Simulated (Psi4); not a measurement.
# BH3SO (SMILES OBS) at CCSD/heavy-aug-cc-pVDZ (sweep point 3)

Aim: the vertical ionisation energy of BH3SO at CCSD/heavy-aug-cc-pVDZ (sweep point 3), from 2 runs. 

Program for the calculation: Psi4 1.11.

## Step 1: Starting point

The species is BH3SO (6 atoms), meant as a singlet with charge 0. As SMILES, `OBS`. The coordinates come from a PBE0-D4/def2-TZVP relaxation. This is one conformer, not always the lowest.

Bond lengths: O1–B2 1.351 Å, B2–S3 1.813 Å, O1–H4 0.961 Å, B2–H5 1.193 Å, S3–H6 1.340 Å. Angles: O1–B2–S3 121.4°, O1–B2–H5 118.0°, S3–B2–H5 120.6°, B2–O1–H4 115.3°, B2–S3–H6 96.0°.

## Step 2: A single-point energy at CCSD/heavy-aug-cc-pVDZ (sweep point 3)

bh3os.dat reads:

```
memory 1.6 GB

molecule geom {
  O     -2.08701353    -0.17083124    -1.89312763
  B      0.10317905     0.32068652    -0.67671093
  S      0.63664873    -0.74171750     2.53620143
  H     -3.31287887    -1.10945821    -0.93617032
  H      1.68998207     1.48078939    -1.77993304
  H      2.97008255     0.22034207     2.74974048
  units bohr
  symmetry c1
}

set globals {
  basis heavy-aug-cc-pVDZ
  puream true
  scf_type pk
  num_frozen_docc 7
}

e_tot = energy("ccsd")
```

Command:

```bash
$ psi4 bh3os.dat bh3os.out -n 1
```

bh3os.out:

```text
[...]
  Running in c1 symmetry.
[...]
  Nuclear repulsion =   88.768868558049263
[...]
  Multiplicity = 1
[...]
  Nalpha       = 16
  Nbeta        = 16
[...]
    Number of basis functions: 88
[...]
   @RHF iter   1:  -498.82336025233030   -6.58868e-01   5.04847e-03 ADIIS/DIIS
[...]
   @RHF iter  12:  -498.91988285118197   -1.42109e-12   3.79463e-09 DIIS
[...]
    Orbital Energies [Eh]
    ---------------------
    Doubly Occupied:
       1A    -91.959887     2A    -20.597118     3A     -8.965051
       4A     -7.665001     5A     -6.647081     6A     -6.645719
       7A     -6.644235     8A     -1.389897     9A     -0.988733
      10A     -0.781003    11A     -0.647871    12A     -0.589394
      13A     -0.559558    14A     -0.538068    15A     -0.445448
      16A     -0.393717
[...]
  @RHF Final Energy:  -498.91988285118197
   => Energetics <=
    Nuclear Repulsion Energy =             88.7688685580492631
    One-Electron Energy =                -864.4619426300737359
    Two-Electron Energy =                 276.7731912208425342
    Total Energy =                       -498.9198828511819670
[...]
 Multipole Moments:
 ------------------------------------------------------------------------------------
     Multipole            Electronic (a.u.)      Nuclear  (a.u.)        Total (a.u.)
 ------------------------------------------------------------------------------------
 L = 1.  Multiply by 2.5417464519 to convert [e a0] to [Debye]
 Dipole X            :         -0.7657883            0.7897433            0.0239550
 Dipole Y            :         -0.5571375            0.4809352           -0.0762023
 Dipole Z            :          0.5259450           -0.3111451            0.2147999
 Magnitude           :                                                    0.2291716
[...]
      * MP2 total energy                      = -499.348810912378383
[...]
      * CCSD total energy                     = -499.378942082033802
[...]
```

It took 23 s on 1 thread of AMD EPYC 7B13 (Zen 3), shared host; peak memory 0.6 GiB.

## Step 3: The doublet cation

calc.in reads:

```
memory 1600 MB

molecule geom {
  1 2
  O     -2.08701353    -0.17083124    -1.89312763
  B      0.10317905     0.32068652    -0.67671093
  S      0.63664873    -0.74171750     2.53620143
  H     -3.31287887    -1.10945821    -0.93617032
  H      1.68998207     1.48078939    -1.77993304
  H      2.97008255     0.22034207     2.74974048
  units au
  symmetry c1
}

set {
  reference uhf
  puream true
  scf_type pk
  num_frozen_docc 7
  maxiter 150
}

energy_value, wavefunction = energy("ccsd/heavy-aug-cc-pVDZ", return_wfn=True)
print_variables()
```

Command:

```bash
$ psi4 -n 1 calc.in calc.out
```

calc.out:

```text
[...]
  Running in c1 symmetry.
[...]
  Nuclear repulsion =   88.768868558049263
[...]
  Multiplicity = 2
[...]
  Nalpha       = 16
  Nbeta        = 15
[...]
    Number of basis functions: 88
[...]
   @UHF iter   1:  -498.45179701088267   -2.87305e-01   5.27300e-03 DIIS/ADIIS
[...]
   @UHF iter  15:  -498.57513857934106   -8.75389e-12   9.42011e-09 DIIS
[...]
   @S^2 Observed:                7.630858393E-01
[...]
    Orbital Energies [Eh]
    ---------------------
    Alpha Occupied:
       1A    -92.322554     2A    -20.819263     3A     -9.325588
       4A     -7.904822     5A     -7.021152     6A     -7.002808
       7A     -7.001165     8A     -1.606776     9A     -1.345069
      10A     -0.996984    11A     -0.916078    12A     -0.847540
      13A     -0.805723    14A     -0.799555    15A     -0.750986
      16A     -0.710958
    Alpha Virtual:
      17A     -0.123722    18A     -0.108950    19A     -0.084913
      20A     -0.082272    21A     -0.066718    22A     -0.058908
      23A     -0.040538    24A     -0.025453    25A     -0.012141
[...]
  @UHF Final Energy:  -498.57513857934106
   => Energetics <=
    Nuclear Repulsion Energy =             88.7688685580492631
    One-Electron Energy =                -855.3589563417142472
    Two-Electron Energy =                 268.0149492043239547
    Total Energy =                       -498.5751385793410577
  UHF NO Occupations:
  HONO-2 :   14  A 1.9990779
  HONO-1 :   15  A 1.9951807
[...]
 Multipole Moments:
 ------------------------------------------------------------------------------------
     Multipole            Electronic (a.u.)      Nuclear  (a.u.)        Total (a.u.)
 ------------------------------------------------------------------------------------
 L = 1.  Multiply by 2.5417464519 to convert [e a0] to [Debye]
 Dipole X            :         -0.0636239            0.7897433            0.7261193
 Dipole Y            :         -0.6475602            0.4809352           -0.1666251
 Dipole Z            :          1.5278064           -0.3111451            1.2166613
 Magnitude           :                                                    1.4266317
[...]
      * MP2 total energy                      = -498.969382519387977
[...]
      * CCSD total energy                     = -499.004074452999589
[...]
```

Wall time 47 s (1 thread of AMD EPYC 7B13 (Zen 3), shared host); peak memory 0.64 GiB.

## Step 4: Results

Level: CCSD/heavy-aug-cc-pVDZ (sweep point 3), 7 core orbitals frozen.

| quantity | value |
| --- | --- |
| singlet BH3SO: total energy | -499.37894 Eh |
| singlet BH3SO: HOMO energy (Hartree–Fock orbitals) | -10.71 eV |
| singlet BH3SO: LUMO energy (Hartree–Fock orbitals) | 1.27 eV |
| singlet BH3SO: HOMO–LUMO gap (Hartree–Fock orbitals) | 11.98 eV |
| singlet BH3SO: correlation energy (7 core orbitals frozen) | -459.1 mEh |
| singlet BH3SO: T1 diagnostic | 0.014 |
| doublet cation: total energy | -499.00407 Eh |
| doublet cation: HOMO energy (Hartree–Fock orbitals) (highest over α and β) | -19.14 eV |
| doublet cation: LUMO energy (Hartree–Fock orbitals) (lowest over α and β) | -8.25 eV |
| doublet cation: correlation energy (7 core orbitals frozen) | -428.9 mEh |
| doublet cation: ⟨S²⟩ of the reference determinant | 0.763 |
| doublet cation: T1 diagnostic | 0.032 |
| vertical ionisation energy (to the doublet cation) | 10.201 eV |

In words: Removing an electron at fixed nuclei costs 10.20 eV (984 kJ/mol).
